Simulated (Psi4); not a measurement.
**wB97M-V/aug-pcseg-1 (sweep point 2) run of CH2AlN (AlH2(CN))**

Aim: the vertical ionisation energy of CH2AlN (AlH2(CN)) at wB97M-V/aug-pcseg-1 (sweep point 2), from 2 runs. 

The results are computed with Psi4 1.11.

**1. Starting point**

The species is CH2AlN (5 atoms), meant as a singlet with charge 0. As SMILES, `[H][Al]([H])[C]#N`. Geometry: a GFN2-xTB relaxation, a rough one for these elements and not checked as a minimum.

Bond lengths: Al1–C4 1.977 Å, C4–N5 1.154 Å, Al1–H2 1.545 Å, Al1–H3 1.546 Å. Angles: Al1–C4–N5 179.7°, H2–Al1–C4 120.1°, H3–Al1–C4 120.4°, H2–Al1–H3 119.5°.

**2. The energy at wB97M-V/aug-pcseg-1 (sweep point 2)**

File input.dat:

```
memory 1600 MB

molecule {
  Al     0.66767803     1.16420357     0.01500443
  H      3.58588760     1.16860664     0.11100251
  H     -0.77524125     3.70354195    -0.04505107
  C     -1.19946586    -2.07068630    -0.02787346
  N     -2.27883963    -3.96564696    -0.05306351
  units au
  symmetry c1
}

set {
  basis aug-pcseg-1
  puream true
  scf_type pk
  dft_radial_points 99
  dft_spherical_points 590
}

energy('wb97m-v')
```

Started as:

```sh
$ psi4 input.dat output.dat -n 1
```

output.dat:

```text
[...]
  Running in c1 symmetry.
[...]
  Nuclear repulsion =   68.489269972026889
[...]
  Multiplicity = 1
[...]
  Nalpha       = 14
  Nbeta        = 14
[...]
    Number of basis functions: 91
[...]
   @RKS iter   1:  -336.30440707526981   -1.06247e+00   4.40347e-03 ADIIS/DIIS
[...]
   @RKS iter   7:  -336.39036731899773   -2.46755e-07   5.98739e-07 DIIS
[...]
    Orbital Energies [Eh]
    ---------------------
    Doubly Occupied:
       1A    -56.335201     2A    -14.520078     3A    -10.364844
       4A     -4.335558     5A     -2.857639     6A     -2.850316
       7A     -2.848631     8A     -1.034466     9A     -0.626413
      10A     -0.512439    11A     -0.460342    12A     -0.459565
      13A     -0.455188    14A     -0.422299
[...]
  @RKS Final Energy:  -336.39036731899773
   => Energetics <=
    Nuclear Repulsion Energy =             68.4892699720268894
    One-Electron Energy =                -598.9790639767454650
    Two-Electron Energy =                 217.3449031122919450
    DFT Exchange-Correlation Energy =     -23.3622759626241816
    Empirical Dispersion Energy =           0.0000000000000000
    VV10 Nonlocal Energy =                  0.1167995360529941
    Total Energy =                       -336.3903673189977326
[...]
 Multipole Moments:
 ------------------------------------------------------------------------------------
     Multipole            Electronic (a.u.)      Nuclear  (a.u.)        Total (a.u.)
 ------------------------------------------------------------------------------------
 L = 1.  Multiply by 2.5417464519 to convert [e a0] to [Debye]
 Dipole X            :         -0.6282165            1.3015161            0.6732997
 Dipole Y            :         -1.0740457            2.2521648            1.1781191
 Dipole Z            :         -0.0160223            0.0309452            0.0149228
 Magnitude           :                                                    1.3570261
[...]
```

It took 77 s on 1 thread of Intel Xeon at 2.70GHz, shared host; peak memory 0.98 GiB.

**3. The doublet cation at the same level**

File job.dat:

```
memory 1600 MB

molecule {
  1 2
  Al     0.66767803     1.16420357     0.01500443
  H      3.58588760     1.16860664     0.11100251
  H     -0.77524125     3.70354195    -0.04505107
  C     -1.19946586    -2.07068630    -0.02787346
  N     -2.27883963    -3.96564696    -0.05306351
  units au
  symmetry c1
}

set basis aug-pcseg-1
set reference uks
set puream true
set scf_type pk
set dft_radial_points 99
set dft_spherical_points 590
set maxiter 150

E, wfn = energy('wb97m-v', return_wfn=True)
```

Started as:

```sh
$ psi4 job.dat job.out -n 1
```

job.out:

```text
[...]
  Running in c1 symmetry.
[...]
  Nuclear repulsion =   68.489269972026889
[...]
  Multiplicity = 2
[...]
  Nalpha       = 14
  Nbeta        = 13
[...]
    Number of basis functions: 91
[...]
   @UKS iter   1:  -335.82810785359771   -5.86169e-01   4.69512e-03 ADIIS/DIIS
[...]
   @UKS iter  13:  -335.95270573551835   -3.55702e-07   9.60641e-07 DIIS
[...]
   @S^2 Observed:                7.733124688E-01
[...]
    Orbital Energies [Eh]
    ---------------------
    Alpha Occupied:
       1A    -56.607731     2A    -14.772050     3A    -10.607244
       4A     -4.605118     5A     -3.125707     6A     -3.121805
       7A     -3.118870     8A     -1.284724     9A     -0.869359
      10A     -0.776017    11A     -0.725541    12A     -0.695807
      13A     -0.693366    14A     -0.687426
    Alpha Virtual:
      15A     -0.248422    16A     -0.164896    17A     -0.151917
      18A     -0.129772    19A     -0.121526    20A     -0.111079
      21A     -0.091805    22A     -0.076234    23A     -0.076090
      24A     -0.074411    25A     -0.053880    26A     -0.038674
[...]
  @UKS Final Energy:  -335.95270573551835
   => Energetics <=
    Nuclear Repulsion Energy =             68.4892699720268894
    One-Electron Energy =                -591.8489423914446661
    Two-Electron Energy =                 210.4972539501338531
    DFT Exchange-Correlation Energy =     -23.2039524419875143
    Empirical Dispersion Energy =           0.0000000000000000
    VV10 Nonlocal Energy =                  0.1136651757530651
    Total Energy =                       -335.9527057355182933
[...]
 Multipole Moments:
 ------------------------------------------------------------------------------------
     Multipole            Electronic (a.u.)      Nuclear  (a.u.)        Total (a.u.)
 ------------------------------------------------------------------------------------
 L = 1.  Multiply by 2.5417464519 to convert [e a0] to [Debye]
 Dipole X            :         -0.0070160            1.3015161            1.2945001
 Dipole Y            :         -0.0006691            2.2521648            2.2514957
 Dipole Z            :         -0.0013594            0.0309452            0.0295858
 Magnitude           :                                                    2.5972752
[...]
```

It took 2.4 min on 1 thread of Intel Xeon at 2.70GHz, shared host; peak memory 0.98 GiB.

**4. Outcome**

At wB97M-V/aug-pcseg-1 (sweep point 2):

```
                                          quantity          value
                      singlet CH2AlN: total energy  -336.39037 Eh
                     singlet CH2AlN: dipole moment         3.45 D
                       singlet CH2AlN: HOMO energy      -11.49 eV
                       singlet CH2AlN: LUMO energy       -0.99 eV
                     singlet CH2AlN: HOMO–LUMO gap       10.50 eV
                      doublet cation: total energy  -335.95271 Eh
doublet cation: HOMO energy (highest over α and β)      -17.45 eV
 doublet cation: LUMO energy (lowest over α and β)      -12.30 eV
                              doublet cation: ⟨S²⟩          0.773
vertical ionisation energy (to the doublet cation)      11.909 eV
```

What this shows: Removing an electron at fixed nuclei costs 11.91 eV (1149 kJ/mol). The negative HOMO energy of the first species, 11.49 eV, lies 0.42 eV below that difference.
